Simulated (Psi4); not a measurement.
# SiH3SO (SMILES O[SiH2][S]) at USVWN5/def2-SVPD, part 2 of 2

Psi4 1.11. The steps go on from the part before.

### 3 The singlet anion: the energy at SVWN5/def2-SVPD

h3ossi.xyz reads:

```xyz
6
H3OSSi
O     -0.506200    -1.252800     0.071600
Si     0.267300     0.188600     0.177600
S     -0.863300     1.879100    -0.400100
H     -0.970300    -1.452500    -0.743200
H      1.434000     0.278400    -0.746100
H      0.680600     0.295200     1.593900
```

h3ossi.py reads:

```python
import psi4

psi4.set_memory('1600 MB')
psi4.set_num_threads(1)
psi4.core.set_output_file('h3ossi.out', False)

with open('h3ossi.xyz') as f:
    atoms = ''.join(f.readlines()[2:])
mol = psi4.geometry('-1 1\n' + atoms + 'symmetry c1')

options = {'basis': 'def2-SVPD', 'puream': True, 'e_convergence': 1e-09, 'd_convergence': 1e-08, 'scf_type': 'pk', 'dft_radial_points': 99, 'dft_spherical_points': 590}
psi4.set_options(options)

E, wfn = psi4.energy('scf', dft_functional={"name": "SVWN5", "x_functionals": {"LDA_X": {}}, "c_functionals": {"LDA_C_VWN": {}}}, return_wfn=True)
print('E =', round(E, 9))
```

On the command line:

```sh
python h3ossi.py
```

h3ossi.out:

```text
=> Loading Basis Set <=

    Name: DEF2-SVPD
    Role: ORBITAL
    Keyword: BASIS

         ---------------------------------------------------------
                                   SCF
                              RKS Reference
                        1 Threads,   1525 MiB Core
         ---------------------------------------------------------

  ==> Geometry <==

    Molecular point group: c1
    Full point group: C1

    Geometry (in Angstrom), charge = -1, multiplicity = 1:

       Center              X                  Y                   Z               Mass
    ------------   -----------------  -----------------  -----------------  -----------------
         O           -0.163442957369    -1.815449497225     0.154832703442    15.994914619570
         SI           0.610057042631    -0.374049497225     0.260832703442    27.976926534650
         S           -0.520542957369     1.316450502775    -0.316867296558    31.972071174400
         H           -0.627542957369    -2.015149497225    -0.659967296558     1.007825032230
         H            1.776757042631    -0.284249497225    -0.662867296558     1.007825032230
         H            1.023357042631    -0.267449497225     1.677132703442     1.007825032230

  Running in c1 symmetry.

  Rotational constants: A =      0.70278  B =      0.13065  C =      0.11526 [cm^-1]
  Rotational constants: A =  21068.80071  B =   3916.85911  C =   3455.35933 [MHz]
  Nuclear repulsion =  143.416103855826407

  Charge       = -1
  Multiplicity = 1
  Electrons    = 42
  Nalpha       = 21
  Nbeta        = 21

  ==> Algorithm <==

  SCF Algorithm Type is PK.
  DIIS enabled.
  MOM disabled.
  Fractional occupation disabled.
  Guess Type is SAD.
  Energy threshold   = 1.00e-09
  Density threshold  = 1.00e-08
  Integral threshold = 1.00e-12

  ==> Primary Basis <==

  Basis Set: DEF2-SVPD
    Blend: DEF2-SVPD
    Number of shells: 42
    Number of basis functions: 98
    Number of Cartesian functions: 104
    Spherical Harmonics?: true
    Max angular momentum: 2

  ==> DFT Potential <==

   => LibXC <=

    Version 7.1.2

   => Composite Functional: SVWN5 <=

    Slater exchange
    Vosko, Wilk & Nusair (VWN5)

    Deriv               =              1
    GGA                 =          FALSE
    Meta                =          FALSE

    Exchange Hybrid     =          FALSE
    MP2 Hybrid          =          FALSE

   => Exchange Functionals <=

    1.0000         XC_LDA_X

   => Correlation Functionals <=

    1.0000     XC_LDA_C_VWN

   => LibXC Density Thresholds  <==

    XC_LDA_C_VWN:  1.00E-15
    XC_LDA_X:  1.00E-15

   => Molecular Quadrature <=

    Radial Scheme          =       TREUTLER
    Pruning Scheme         =           NONE
    Nuclear Scheme         =       TREUTLER

    Blocking Scheme        =         OCTREE
    BS radius alpha        =              1
    Pruning alpha          =              1
    Radial Points          =             99
    Spherical Points       =            590
    Total Points           =         337203
    Total Blocks           =           2482
    Max Points             =            256
    Max Functions          =             96
    Weights Tolerance      =       1.00E-15

  ==> Integral Setup <==

  Using in-core PK algorithm.
   Calculation information:
      Number of atoms:                   6
      Number of AO shells:              42
      Number of primitives:             74
      Number of atomic orbitals:       104
      Number of basis functions:        98

      Integral cutoff                 1.00e-12
      Number of threads:                 1

  Performing in-core PK
  Using 23537052 doubles for integral storage.
  We computed 394588 shell quartets total.
  Whereas there are 408156 unique shell quartets.

  ==> DiskJK: Disk-Based J/K Matrices <==

    J tasked:                  Yes
    K tasked:                   No
    wK tasked:                  No
    Memory [MiB]:              929
    Schwarz Cutoff:          1E-12

  Cached 100.0% of DFT collocation blocks in 0.210 [GiB].

  Minimum eigenvalue in the overlap matrix is 5.1821523220E-04.
  Reciprocal condition number of the overlap matrix is 6.8392094068E-05.
    Using symmetric orthogonalization.

  ==> Pre-Iterations <==

  SCF Guess: Superposition of Atomic Densities via on-the-fly atomic UHF (no occupation information).

   -------------------------
    Irrep   Nso     Nmo
   -------------------------
     A         98      98
   -------------------------
    Total      98      98
   -------------------------

  ==> Iterations <==

                        Total Energy        Delta E     RMS |[F,P]|

   @RKS iter SAD:  -761.10880138619245   -7.61109e+02   0.00000e+00
   @RKS iter   1:  -761.10226581186248    6.53557e-03   9.02300e-03 ADIIS/DIIS
   @RKS iter   2:  -759.14106245548953    1.96120e+00   2.07572e-02 ADIIS/DIIS
   @RKS iter   3:  -761.49220564353038   -2.35114e+00   1.00360e-03 ADIIS/DIIS
   @RKS iter   4:  -761.49096700651148    1.23864e-03   1.04763e-03 ADIIS/DIIS
   @RKS iter   5:  -761.49853526924880   -7.56826e-03   3.35379e-04 ADIIS/DIIS
   @RKS iter   6:  -761.49898837189835   -4.53103e-04   1.43366e-04 ADIIS/DIIS
   @RKS iter   7:  -761.49913289785422   -1.44526e-04   3.15634e-05 DIIS
   @RKS iter   8:  -761.49913684516878   -3.94731e-06   8.87878e-06 DIIS
   @RKS iter   9:  -761.49913730191474   -4.56746e-07   2.63473e-06 DIIS
   @RKS iter  10:  -761.49913734068446   -3.87697e-08   3.53862e-07 DIIS
   @RKS iter  11:  -761.49913734141967   -7.35213e-10   5.95101e-08 DIIS
   @RKS iter  12:  -761.49913734143934   -1.96678e-11   8.53616e-09 DIIS
  Energy and wave function converged.

  ==> Post-Iterations <==

   Electrons on quadrature grid:
      Ntotal   =   41.9999993038 ; deviation = -6.962e-07

    Orbital Energies [Eh]
    ---------------------

    Doubly Occupied:

       1A    -87.438418     2A    -64.952878     3A    -18.456636
       4A     -7.384700     5A     -5.445576     6A     -5.441356
       7A     -5.439839     8A     -4.863133     9A     -3.309311
      10A     -3.307009    11A     -3.306569    12A     -0.744676
      13A     -0.397093    14A     -0.341333    15A     -0.226762
      16A     -0.180283    17A     -0.161769    18A     -0.113121
      19A     -0.065214    20A     -0.005104    21A      0.006922

    Virtual:

      22A      0.122740    23A      0.157357    24A      0.164300
      25A      0.181340    26A      0.183626    27A      0.189059
      28A      0.202591    29A      0.216081    30A      0.230220
      31A      0.234814    32A      0.259314    33A      0.280342
      34A      0.282291    35A      0.302998    36A      0.323952
      37A      0.327630    38A      0.334520    39A      0.354214
      40A      0.369433    41A      0.383170    42A      0.400127
      43A      0.406584    44A      0.427591    45A      0.438555
      46A      0.442895    47A      0.450845    48A      0.462968
      49A      0.475002    50A      0.499209    51A      0.516371
      52A      0.527757    53A      0.550391    54A      0.558901
      55A      0.591044    56A      0.626709    57A      0.662401
      58A      0.686135    59A      0.702637    60A      0.711285
      61A      0.739202    62A      0.785720    63A      0.817818
      64A      0.858022    65A      0.871712    66A      0.901520
      67A      0.923333    68A      0.989376    69A      0.997283
      70A      1.020003    71A      1.027101    72A      1.048661
      73A      1.089013    74A      1.117234    75A      1.159485
      76A      1.187497    77A      1.210369    78A      1.233790
      79A      1.268704    80A      1.387446    81A      1.433414
      82A      1.477882    83A      1.699069    84A      1.802193
      85A      1.817459    86A      1.874854    87A      1.901854
      88A      1.967762    89A      1.983437    90A      2.118318
      91A      2.216331    92A      2.365154    93A      2.414686
      94A      2.922759    95A      3.011536    96A      3.089393
      97A      3.256466    98A      3.924737

    Final Occupation by Irrep:
              A
    DOCC [    21 ]
    NA   [    21 ]
    NB   [    21 ]

  @RKS Final Energy:  -761.49913734143934

   => Energetics <=

    Nuclear Repulsion Energy =            143.4161038558264067
    One-Electron Energy =               -1350.4133048114704252
    Two-Electron Energy =                 498.8800286747707560
    DFT Exchange-Correlation Energy =     -53.3819650605660598
    Empirical Dispersion Energy =           0.0000000000000000
    VV10 Nonlocal Energy =                  0.0000000000000000
    Total Energy =                       -761.4991373414393365

Computation Completed

Properties will be evaluated at   0.000000,   0.000000,   0.000000 [a0]

Properties computed using the SCF density matrix

 Multipole Moments:

 ------------------------------------------------------------------------------------
     Multipole            Electronic (a.u.)      Nuclear  (a.u.)        Total (a.u.)
 ------------------------------------------------------------------------------------

 L = 1.  Multiply by 2.5417464519 to convert [e a0] to [Debye]
 Dipole X            :         -1.7321974            2.0354972            0.3032998
 Dipole Y            :          0.9118495           -2.3884804           -1.4766309
 Dipole Z            :         -0.3989453            0.3302123           -0.0687329
 Magnitude           :                                                    1.5090241

 ------------------------------------------------------------------------------------

	total time  =          7 seconds =       0.12 minutes
```

The script printed:

```text
E = -761.499137341
```

It took 8.1 s on 1 thread of AMD EPYC 9R45 (Zen 5), shared host; peak memory 0.61 GiB.

### 4 Results

The summary covers parts 1 to 2.

At USVWN5/def2-SVPD:

| quantity | value |
| --- | --- |
| doublet SiH3SO: total energy | -761.39036 Eh |
| doublet SiH3SO: dipole moment | 1.19 D |
| doublet SiH3SO: HOMO energy (highest over α and β) | -6.41 eV |
| doublet SiH3SO: LUMO energy (lowest over α and β) | -6.20 eV |
| doublet SiH3SO: ⟨S²⟩ | 0.752 |
| doublet SiH3SO: largest force on an atom | 0.849 eV/Å |
| singlet anion: total energy | -761.49914 Eh |
| singlet anion: HOMO energy | 0.19 eV |
| singlet anion: LUMO energy | 3.34 eV |
| singlet anion: HOMO–LUMO gap (to an unbound level, set by the basis) | 3.15 eV |
| vertical electron affinity (to the singlet anion) | 2.960 eV |

At fixed nuclei the extra electron is bound by 2.96 eV (286 kJ/mol). The largest force (doublet SiH3SO) is 0.85 eV/Å: the shape isn't a stationary point for this species at this level. The HOMO (singlet anion) lies at positive energy, 0.19 eV, as semi-local functionals often give for anions; only total energies tell whether the electron is bound.
